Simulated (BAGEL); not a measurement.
**CH6NSi− (SMILES C[N-][SiH3]) at HF/6-31G(d) (density fitting with qzvpp-jkfit, spherical functions)**

What is the energy change on altering one bond length of CH6NSi− at HF/6-31G* (density fitting with qzvpp-jkfit, spherical functions)? 

Program for the calculation: BAGEL 1.2.2.

**1. The system as given**

The species is CH6NSi− (9 atoms), meant as a singlet with charge -1. As SMILES, `C[N-][SiH3]`. Geometry: relaxed at GFN2-xTB.

Bond lengths: C1–N2 1.417 Å, N2–Si3 1.647 Å, C1–H4 1.113 Å, C1–H5 1.106 Å, C1–H6 1.113 Å, Si3–H7 1.522 Å, Si3–H8 1.521 Å, Si3–H9 1.489 Å. Some angles: C1–N2–Si3 123.9°, N2–C1–H4 114.6°, N2–C1–H5 109.5°, N2–C1–H6 114.6°, N2–Si3–H7 120.3°, N2–Si3–H8 120.5°, N2–Si3–H9 107.2°, H4–C1–H5 106.2°, H4–C1–H6 105.2°, H5–C1–H6 106.2°.

**2. The energy at HF/6-31G(d) (density fitting with qzvpp-jkfit, spherical functions)**

job.json reads:

```json
{ "bagel" : [

{
  "title" : "molecule",
  "basis" : "6-31gs.json",
  "df_basis" : "qzvpp-jkfit",
  "angstrom" : true,
  "geometry" : [
    { "atom" : "C", "xyz" : [      -0.712670,       0.919970,      -0.811790 ] },
    { "atom" : "N", "xyz" : [      -0.509930,       0.391650,       0.487660 ] },
    { "atom" : "Si", "xyz" : [       0.578670,      -0.793220,       0.839100 ] },
    { "atom" : "H", "xyz" : [       0.184970,       1.402450,      -1.260460 ] },
    { "atom" : "H", "xyz" : [      -1.495620,       1.699930,      -0.774320 ] },
    { "atom" : "H", "xyz" : [      -1.052450,       0.176080,      -1.567380 ] },
    { "atom" : "H", "xyz" : [       2.062060,      -0.577760,       0.574520 ] },
    { "atom" : "H", "xyz" : [       0.451190,      -2.171650,       0.208950 ] },
    { "atom" : "H", "xyz" : [       0.493780,      -1.047460,       2.303720 ] }
  ]
},

{ "title" : "hf", "charge" : -1 },

{ "title" : "print", "file" : "orbitals.molden", "orbitals" : true }

]}
```

The basis set 6-31G* is read from a file made from the Basis Set Exchange's data (not shown).

The run is started by

```sh
$ BAGEL_NUM_THREADS=1 BAGEL job.json > job.out
```

What it wrote:

```text
* using 1 threads per process

  ===============================================================
  ===============================================================

  *** Geometry ***

  { "atom" : "C", "xyz" : [     -1.346751,      1.738491,     -1.534061 ] },
  { "atom" : "N", "xyz" : [     -0.963628,      0.740111,      0.921544 ] },
  { "atom" : "Si", "xyz" : [      1.093528,     -1.498969,      1.585669 ] },
  { "atom" : "H", "xyz" : [      0.349543,      2.650246,     -2.381924 ] },
  { "atom" : "H", "xyz" : [     -2.826312,      3.212402,     -1.463253 ] },
  { "atom" : "H", "xyz" : [     -1.988842,      0.332743,     -2.961919 ] },
  { "atom" : "H", "xyz" : [      3.896729,     -1.091808,      1.085685 ] },
  { "atom" : "H", "xyz" : [      0.852626,     -4.103824,      0.394858 ] },
  { "atom" : "H", "xyz" : [      0.933109,     -1.979413,      4.353400 ] },

  Number of auxiliary basis functions:      388

  Since a DF basis is specified, we compute 2- and 3-index integrals:
    o Being stored without compression. Storage requirement is 0.010 GB

  Number of basis functions:       58
  Number of electrons      :       33

    * METHOD: MOLECULE                             0.16

  *** RHF ***

  === Nuclear Repulsion ===
   108.6015800137

      * DIIS with orbital gradients will be used.

  === RHF iteration (6-31gs.json) ===
      0       -384.39732906          0.03006731           0.04
      1       -384.51385162          0.02348080           0.04
      2       -384.66514896          0.00223233           0.04
      3       -384.66715306          0.00037274           0.03
      4       -384.66721695          0.00011351           0.02
      5       -384.66722466          0.00003422           0.02
      6       -384.66722569          0.00001456           0.03
      7       -384.66722591          0.00000455           0.03
      8       -384.66722593          0.00000126           0.03
      9       -384.66722593          0.00000036           0.03
     10       -384.66722593          0.00000020           0.02
     11       -384.66722593          0.00000005           0.02
     12       -384.66722593          0.00000001           0.02
     13       -384.66722593          0.00000000           0.02
    * SCF iteration converged.

    * Permanent dipole moment:
           (   -0.207407,     0.050562,     0.644817) a.u.

    * METHOD: HF                                   0.55

    * METHOD: PRINT                                0.01

  ===============================================================
```

Wall time 1.2 s (1 thread of Intel Xeon Platinum 8488C (Sapphire Rapids), shared host); peak memory 0.079 GiB.

**3. The distorted shape**

job.json reads:

```json
{ "bagel" : [

{
  "title" : "molecule",
  "basis" : "6-31gs.json",
  "df_basis" : "qzvpp-jkfit",
  "angstrom" : true,
  "geometry" : [
    { "atom" : "C", "xyz" : [       0.226857,      -0.015969,      -0.856753 ] },
    { "atom" : "N", "xyz" : [       0.429597,      -0.544289,       0.442697 ] },
    { "atom" : "Si", "xyz" : [       1.518197,      -1.729159,       0.794137 ] },
    { "atom" : "H", "xyz" : [       1.124497,       0.466511,      -1.305423 ] },
    { "atom" : "H", "xyz" : [      -1.495620,       1.699930,      -0.774320 ] },
    { "atom" : "H", "xyz" : [      -0.112923,      -0.759859,      -1.612343 ] },
    { "atom" : "H", "xyz" : [       3.001587,      -1.513699,       0.529557 ] },
    { "atom" : "H", "xyz" : [       1.390717,      -3.107589,       0.163987 ] },
    { "atom" : "H", "xyz" : [       1.433307,      -1.983399,       2.258757 ] }
  ]
},

{
  "title" : "hf",
  "charge" : -1
},

{
  "title" : "print",
  "file" : "orbitals.molden",
  "orbitals" : true
}

]}
```

The basis set 6-31G* is read from a file made from the Basis Set Exchange's data (not shown).

The run is started by

```sh
$ BAGEL_NUM_THREADS=1 BAGEL job.json > job.out
```

What it wrote:

```text
* using 1 threads per process

  ===============================================================
  ===============================================================

  *** Geometry ***

  { "atom" : "C", "xyz" : [      0.428698,     -0.030177,     -1.619029 ] },
  { "atom" : "N", "xyz" : [      0.811821,     -1.028557,      0.836576 ] },
  { "atom" : "Si", "xyz" : [      2.868977,     -3.267637,      1.500701 ] },
  { "atom" : "H", "xyz" : [      2.124991,      0.881578,     -2.466892 ] },
  { "atom" : "H", "xyz" : [     -2.826312,      3.212402,     -1.463253 ] },
  { "atom" : "H", "xyz" : [     -0.213394,     -1.435925,     -3.046887 ] },
  { "atom" : "H", "xyz" : [      5.672177,     -2.860477,      1.000718 ] },
  { "atom" : "H", "xyz" : [      2.628074,     -5.872492,      0.309891 ] },
  { "atom" : "H", "xyz" : [      2.708558,     -3.748081,      4.268432 ] },

  Number of auxiliary basis functions:      388

  Since a DF basis is specified, we compute 2- and 3-index integrals:
    o Being stored without compression. Storage requirement is 0.010 GB

  Number of basis functions:       58
  Number of electrons      :       33

    * METHOD: MOLECULE                             0.14

  *** RHF ***

  === Nuclear Repulsion ===
   105.5818856996

      * DIIS with orbital gradients will be used.

  === RHF iteration (6-31gs.json) ===
      0       -384.24165488          0.02915343           0.03
      1       -384.32517620          0.02602996           0.03
      2       -384.50912488          0.00257648           0.02
      3       -384.51183702          0.00110706           0.03
      4       -384.51227311          0.00030877           0.03
      5       -384.51232806          0.00009944           0.02
      6       -384.51233658          0.00002927           0.02
      7       -384.51233737          0.00001041           0.03
      8       -384.51233750          0.00000361           0.03
      9       -384.51233751          0.00000094           0.02
     10       -384.51233752          0.00000034           0.03
     11       -384.51233752          0.00000013           0.03
     12       -384.51233752          0.00000004           0.03
     13       -384.51233752          0.00000002           0.02
     14       -384.51233752          0.00000001           0.02
    * SCF iteration converged.

    * Permanent dipole moment:
           (   -2.095645,     2.067209,     0.191626) a.u.

    * METHOD: HF                                   0.51

    * METHOD: PRINT                                0.01

  ===============================================================
```

It took 1.2 s on 1 thread of Intel Xeon Platinum 8488C (Sapphire Rapids), shared host; peak memory 0.079 GiB.

**4. What came out**

Level: HF/6-31G* (density fitting with qzvpp-jkfit, spherical functions).

```
                                                              quantity          value
                                             first shape: total energy  -384.66723 Eh
                                              first shape: HOMO energy       -2.31 eV
                                              first shape: LUMO energy        9.74 eV
    first shape: HOMO–LUMO gap (to an unbound level, set by the basis)       12.05 eV
                                         distorted shape: total energy  -384.51234 Eh
                                          distorted shape: HOMO energy       -2.22 eV
                                          distorted shape: LUMO energy        6.77 eV
distorted shape: HOMO–LUMO gap (to an unbound level, set by the basis)        8.99 eV
     energy change with the C1–H5 bond stretched from 1.106 to 2.433 Å       4.215 eV
```

In words: With the C1–H5 bond stretched from 1.106 to 2.433 Å the energy rises by 4.21 eV (407 kJ/mol). The first shape isn't relaxed at this level, so the change isn't measured from a minimum.
